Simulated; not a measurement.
Cost and result for the atomization energy of `C=CSC=O` (9 atoms, 8 bonds).

```xyz
9

C    -0.6661   -1.7298   -0.5260
C    -0.0321   -0.6119   -0.2008
S    -0.8542    0.8288    0.3386
C     0.5173    1.9055    0.5951
O     1.6719    1.6418    0.4213
H    -0.1032   -2.5948   -0.8547
H    -1.7447   -1.8256   -0.4789
H     1.0469   -0.5040   -0.2440
H     0.1641    2.8901    0.9494
```

Total charge 0; spin multiplicity 1. Geometry: relaxed with PBE0-D4/def2-TZVP. It is one conformer, not always the lowest. Program: an electronic-structure code. All runs use 2 threads of an Arm Neoverse V1 on a shared host. Times are those of one run each, without the atoms' runs, and a repeat can differ threefold. Electronic energies, without spin–orbit coupling; frozen cores. CCSD(T)/CBS adds CCSD(T) − MP2 in def2-TZVPP to the MP2 limit, and its time is that of the two runs behind it. T1 = 0.016.

CCSD(T)/CBS is a level of theory with its own doubt, some kJ/mol a heavy atom from the limit and from the frozen cores, so smaller differences don't rank the functionals.

```json
{"level": "LDA (SPW92)/def2-TZVPP", "functions": "222", "wall time": "1.8 s", "atomization (kJ/mol)": "4365.7", "difference from CCSD(T)/CBS": "656.4", "per bond": "82.1"}
{"level": "revPBE-D4/def2-TZVPP", "functions": "222", "wall time": "3.1 s", "atomization (kJ/mol)": "3772.8", "difference from CCSD(T)/CBS": "63.5", "per bond": "7.9"}
{"level": "BLYP-D4/def2-TZVPP", "functions": "222", "wall time": "3.1 s", "atomization (kJ/mol)": "3758.2", "difference from CCSD(T)/CBS": "48.9", "per bond": "6.1"}
{"level": "PBE-D4/def2-TZVPP (with forces)", "functions": "222", "wall time": "3.8 s", "atomization (kJ/mol)": "3879.3", "difference from CCSD(T)/CBS": "170.0", "per bond": "21.3"}
{"level": "PBE0-D4/def2-TZVPP", "functions": "222", "wall time": "4.4 s", "atomization (kJ/mol)": "3759.4", "difference from CCSD(T)/CBS": "50.1", "per bond": "6.3"}
{"level": "CAM-B3LYP-D4/def2-TZVPP", "functions": "222", "wall time": "5.5 s", "atomization (kJ/mol)": "3722.2", "difference from CCSD(T)/CBS": "12.9", "per bond": "1.6"}
{"level": "CCSD(T)/def2-SVP", "functions": "94", "wall time": "6.5 s", "atomization (kJ/mol)": "3522.0", "difference from CCSD(T)/CBS": "-187.3", "per bond": "-23.4"}
{"level": "r2SCAN-D4/def2-TZVPP (with forces)", "functions": "222", "wall time": "8 s", "atomization (kJ/mol)": "3754.1", "difference from CCSD(T)/CBS": "44.8", "per bond": "5.6"}
{"level": "B2PLYP/def2-TZVPP", "functions": "222", "wall time": "8.5 s", "atomization (kJ/mol)": "3685.8", "difference from CCSD(T)/CBS": "-23.5", "per bond": "-2.9"}
{"level": "ωB97M-V/def2-TZVPP (with forces)", "functions": "222", "wall time": "17 s", "atomization (kJ/mol)": "3732.6", "difference from CCSD(T)/CBS": "23.3", "per bond": "2.9"}
{"level": "MP2/def2-QZVPP", "functions": "418", "wall time": "39 s", "atomization (kJ/mol)": "3768.2", "difference from CCSD(T)/CBS": "58.9", "per bond": "7.4"}
{"level": "CCSD(T)/def2-TZVPP", "functions": "222", "wall time": "3 min", "atomization (kJ/mol)": "3605.3", "difference from CCSD(T)/CBS": "-104.0", "per bond": "-13.0"}
{"level": "CCSD(T)/CBS(def2)", "functions": "–", "wall time": "3.6 min", "atomization (kJ/mol)": "3709.3", "difference from CCSD(T)/CBS": "0.0", "per bond": "0.0"}
```

At CCSD(T), def2-SVP lies −187.3 kJ/mol from the extrapolated value and def2-TZVPP −104.0 kJ/mol: correlation converges slowly with the basis, and small sets miss more of it in the bonded molecule than in its fragments. From PBE to PBE0 (25 % exact exchange), in def2-TZVPP and without D4, the atomization energy moves by −116.9 kJ/mol: exact exchange takes away binding that semilocal exchange gives to molecules. In def2-TZVPP, CCSD(T) changes the Hartree–Fock value by +1016.6 kJ/mol (the triples alone add +83.2 kJ/mol) and MP2 changes it by +1118.4 kJ/mol; breaking electron pairs costs correlation energy, which Hartree–Fock lacks.
